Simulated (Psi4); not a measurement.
**H2O2 (hydrogen peroxide): PBE/cc-pVDZ**

What is the energy change on altering one bond length of H2O2 (hydrogen peroxide) at PBE/cc-pVDZ? 

Program for the calculation: Psi4 1.11.

## Step 1: Starting point

The species is H2O2 (4 atoms), meant as a singlet with charge 0. As SMILES, `OO`. The shape is that of a PBE0-D4/def2-TZVP optimisation.

Bond lengths: O1–O2 1.426 Å, O1–H3 0.965 Å, O2–H4 0.965 Å. Angles: O1–O2–H4 101.1°, O2–O1–H3 101.1°.

## Step 2: A single-point energy at PBE/cc-pVDZ

File job.in:

```
memory 1.6 GB

molecule geom {
  0 1
  O     -0.91991868    -1.09811985     0.05782562
  O      0.09127377     1.37647651     0.39098434
  H      0.35224495    -2.11082408     0.88325799
  H      0.47639996     1.83265640    -1.33206795
  units au
  symmetry c1
}

set puream true
set scf_type pk
set dft_radial_points 99
set dft_spherical_points 590

e_tot = energy("pbe/cc-pVDZ")
```

Launch:

```sh
$ psi4 job.in job.out -n 1
```

job.out:

```text
[...]
  Running in c1 symmetry.
[...]
  Nuclear repulsion =   37.283118750301384
[...]
  Multiplicity = 1
[...]
  Nalpha       = 9
  Nbeta        = 9
[...]
    Number of basis functions: 38
[...]
   @RKS iter   1:  -151.29074970645806   -2.23641e-01   1.37540e-02 DIIS/ADIIS
[...]
   @RKS iter   7:  -151.39486121791657   -1.03129e-08   7.55715e-07 DIIS
[...]
    Orbital Energies [Eh]
    ---------------------
    Doubly Occupied:
       1A    -18.800060     2A    -18.800020     3A     -1.026065
       4A     -0.802480     5A     -0.479531     6A     -0.418253
       7A     -0.352712     8A     -0.244579     9A     -0.203150
[...]
  @RKS Final Energy:  -151.39486121791657
   => Energetics <=
    Nuclear Repulsion Energy =             37.2831187503013837
    One-Electron Energy =                -282.4423814413303262
    Two-Electron Energy =                 111.5016133679189636
    DFT Exchange-Correlation Energy =     -17.7372118948065882
    Empirical Dispersion Energy =           0.0000000000000000
    VV10 Nonlocal Energy =                  0.0000000000000000
    Total Energy =                       -151.3948612179165707
[...]
 Multipole Moments:
 ------------------------------------------------------------------------------------
     Multipole            Electronic (a.u.)      Nuclear  (a.u.)        Total (a.u.)
 ------------------------------------------------------------------------------------
 L = 1.  Multiply by 2.5417464519 to convert [e a0] to [Debye]
 Dipole X            :         -0.1868720            0.7731780            0.5863060
 Dipole Y            :          0.0627245           -0.2596362           -0.1969117
 Dipole Z            :          0.1012009           -0.4187680           -0.3175671
 Magnitude           :                                                    0.6952537
[...]
```

Run time: 3.3 s. Hardware: 1 thread of Intel Xeon 6975P-C (Granite Rapids), shared host; peak memory 0.48 GiB.

## Step 3: The distorted shape at the same level

File job.dat:

```
memory 1.6 GB

molecule system {
  O     -1.11249311    -1.32622302     0.91940278
  O     -0.10130066     1.14837334     1.25256150
  H      0.15967052    -2.33892725     1.74483515
  H      0.47639996     1.83265640    -1.33206795
  units bohr
  symmetry c1
}

set basis cc-pVDZ
set puream true
set scf_type pk
set dft_radial_points 99
set dft_spherical_points 590

E, wfn = energy('pbe', return_wfn=True)
print_variables()
```

Launch:

```sh
$ psi4 -i job.dat -o job.out -n 1
```

job.out:

```text
[...]
  Running in c1 symmetry.
[...]
  Nuclear repulsion =   35.435323826270832
[...]
  Multiplicity = 1
[...]
  Nalpha       = 9
  Nbeta        = 9
[...]
    Number of basis functions: 38
[...]
   @RKS iter   1:  -151.18958981968430   -2.91801e-01   1.45580e-02 DIIS/ADIIS
[...]
   @RKS iter  10:  -151.32894573096121   -4.55142e-09   1.44488e-07 DIIS
[...]
    Orbital Energies [Eh]
    ---------------------
    Doubly Occupied:
       1A    -18.830923     2A    -18.809899     3A     -1.014927
       4A     -0.765303     5A     -0.456148     6A     -0.399360
       7A     -0.354920     8A     -0.242840     9A     -0.204208
[...]
  @RKS Final Energy:  -151.32894573096121
   => Energetics <=
    Nuclear Repulsion Energy =             35.4353238262708317
    One-Electron Energy =                -278.8170362817114665
    Two-Electron Energy =                 109.6346204096236931
    DFT Exchange-Correlation Energy =     -17.5818536851442673
    Empirical Dispersion Energy =           0.0000000000000000
    VV10 Nonlocal Energy =                  0.0000000000000000
    Total Energy =                       -151.3289457309612089
[...]
 Multipole Moments:
 ------------------------------------------------------------------------------------
     Multipole            Electronic (a.u.)      Nuclear  (a.u.)        Total (a.u.)
 ------------------------------------------------------------------------------------
 L = 1.  Multiply by 2.5417464519 to convert [e a0] to [Debye]
 Dipole X            :         -0.3251960            0.8630200            0.5378240
 Dipole Y            :         -0.1518628           -0.1532188           -0.3050817
 Dipole Z            :          0.5713373           -0.8207209           -0.2493837
 Magnitude           :                                                    0.6667246
[...]
```

It took 3.9 s on 1 thread of Intel Xeon 6975P-C (Granite Rapids), shared host; peak memory 0.48 GiB.

## Step 4: What came out

At PBE/cc-pVDZ:

```
                                                         quantity          value
                                        first shape: total energy  -151.39486 Eh
                                       first shape: dipole moment         1.77 D
                                         first shape: HOMO energy       -5.53 eV
                                         first shape: LUMO energy       -0.06 eV
                                       first shape: HOMO–LUMO gap        5.47 eV
                                    distorted shape: total energy  -151.32895 Eh
                                   distorted shape: dipole moment         1.69 D
                                     distorted shape: HOMO energy       -5.56 eV
                                     distorted shape: LUMO energy       -2.68 eV
                                   distorted shape: HOMO–LUMO gap        2.87 eV
energy change with the O2–H4 bond stretched from 0.965 to 1.447 Å       1.794 eV
```

**Reading.** One bond (distorted shape) is far stretched, which a spin-restricted single reference describes badly; a broken-symmetry solution may lie lower. With the O2–H4 bond stretched from 0.965 to 1.447 Å the energy rises by 1.79 eV (173 kJ/mol). The first shape isn't relaxed at this level, so the change isn't measured from a minimum. A restricted reference can't describe the breaking bond well at this length.
